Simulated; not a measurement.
# Which isomer of BFH3Si+ gives these data?

These gas-phase data were calculated for one isomer of BFH3Si+ at PBE0-D3(BJ)/pcseg-1 (harmonic, unscaled wavenumbers; equilibrium rotational constants with average atomic masses):

* rotational constants: 40.94, 4.489, 4.259 GHz
* all wavenumbers above 1500 cm⁻¹: 2722, 2331, 2290

Candidates:

(1) `FB[SiH2+]`, a singlet
(2) `B[SiH+]F`, a singlet

Q: Assign the data to one candidate and say why.

A: Candidate (1). 1 mode lies between 2350 and 2900 cm⁻¹, one for each B–H bond, while (2) has 2.

The same quantities for all candidates:

```tsv
	rotational constants (GHz)	wavenumbers above 1500 cm⁻¹	E above the lowest, PBE0-D3(BJ)/pcseg-1 (kcal/mol)
(1)	40.94, 4.489, 4.259	2722, 2331, 2290	0.0
(2)	25.64, 6.447, 5.401	2802, 2664, 2324	6.5
```

Each candidate is one conformer. Programs: an electronic-structure code.

Time and hardware: 4 timed runs behind this (inputs of 6 atoms) needed 13 to 56 s of wall time each, on one thread of Intel Xeon Platinum 8259CL (Skylake/Cascade Lake). The hosts were shared with other jobs. The program was a development build.
